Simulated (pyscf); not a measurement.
H₃C–SeH (SMILES C[SeH]) + ZnH₂ (SMILES [ZnH2]) → HZn–CH₂–SeH (SMILES [ZnH][CH2][SeH]) + H₂ (SMILES [H][H]), a four-centre exchange (singlet surface; C–H, H–Zn broken, C–Zn, H–H formed). PySCF, gas phase, ωB97X-D3(BJ)/def2-SVP geometries. Energies in eV from the separated reactants.

GFN2-xTB: tblite. 

Task: In single points GFN2-xTB puts the saddle at 2.57 eV and the reaction energy at +1.64 eV. Should these be trusted to within a few kcal/mol? Compare with ωB97M-D3(BJ)/def2-TZVP.

Result: ωB97M-D3(BJ)/def2-TZVP gives ΔE‡ = 2.00 eV and ΔE = +0.41 eV. GFN2-xTB lies 0.57 eV over it in the barrier and 1.23 eV over it in the reaction energy, so on this step it does not hold to within 0.13 eV. ωB97M-D3(BJ)/def2-TZVP has limits of its own. On the reactant side the descent ends in an adduct with a Se–Zn contact (not fully relaxed), 0.41 eV under the separated species and 2.22 eV under the saddle at ωB97X-D3(BJ)/def2-TZVP. At the saddle there is also a short H–Zn contact that neither side keeps. At ωB97X-D3(BJ)/def2-TZVP the barrier from the zero used here is 1.82 eV. HZn–CH₂–SeH lies 1.72 eV over its isomer H₃C–Zn–SeH (electronic energy, ωB97M-D3(BJ)/def2-TZVP). One saddle was located; it need not be the lowest between these sides. In the def2 sets elements up to Kr have no core potential.
